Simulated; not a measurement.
**Reading a saddle point**

A first-order saddle point of AlH₇O₂, closed shell, PBE0-D4/def2-TZVP, with one imaginary mode of 1038i cm⁻¹:

Al1  (-1.048, 0.434, -0.672)
H2  (-0.810, -1.190, -0.085)
H3  (-1.169, 0.366, -2.256)
H4  (-2.194, 1.022, 0.258)
H5  (1.125, 0.025, 0.507)
O6  (0.598, 1.044, -0.176)
H7  (0.097, -1.200, 0.446)
O8  (1.166, -0.991, 0.934)
H9  (1.155, 1.441, -0.847)
H10  (1.080, -0.952, 1.892)
(Å)

Program: an electronic-structure code. Basis: def2-TZVPP and def2-QZVPP. Cores are frozen in the correlated methods. Extrapolation: Hartree–Fock as exp(−7.88 √X), correlation as X^−2.97.

**Question.** Which contacts change along the imaginary mode, and what lies on either side? (A judgement: the text doesn't fix the answer.)

**Answer.** Computed: The step is AlH₃ + H₂O + H₂O → AlH₃O ([OH][AlH2]) + H₂O + H₂, with the molecules in contact on both sides. Shortening one way: Al1–O6, H2–H7, H5–O8; lengthening the same way: Al1–H2, H5–O6, H7–O8.
| pair | one side (Å) | saddle (Å) | other side (Å) |
| --- | --- | --- | --- |
| Al1–O6 | 1.96 | 1.82 | 1.72 |
| H2–H7 | 1.71 | 1.05 | 0.76 |
| H5–O8 | 1.61 | 1.10 | 0.97 |
| Al1–H2 | 1.63 | 1.74 | 2.15 |
| H5–O6 | 1.00 | 1.34 | 1.89 |
| H7–O8 | 0.98 | 1.19 | 2.16 |

**Question.** Which side is lower, and how far does the saddle lie above each? (Judge from chemistry; the value comes from the calculation.)

**Answer.** Computed: The side with Al1–O6, H2–H7, H5–O8 short is lower by 16.4 kJ/mol; the saddle lies 73.0 kJ/mol above it and 56.6 kJ/mol above the other (CCSD(T) at an estimated basis limit (MP2 extrapolated from triple and quadruple zeta, plus CCSD(T) − MP2 in triple zeta); electronic energies).

T1 diagnostic: at most 0.011.

The step is the kind of ligand exchange by which a precursor binds to a hydroxyl group, or is hydrolysed, in atomic layer deposition of oxides.

Labels in which every atom is bracketed show which atoms are joined, not bond orders.

For scale, one of the runs: CCSD(T)/def2-TZVPP, 202 basis functions (an equivalent command: `dft run in.yaml --threads 2`). The run took 36 s on 2 CPU threads (shared host), with 2.7 GiB of host memory at its peak.
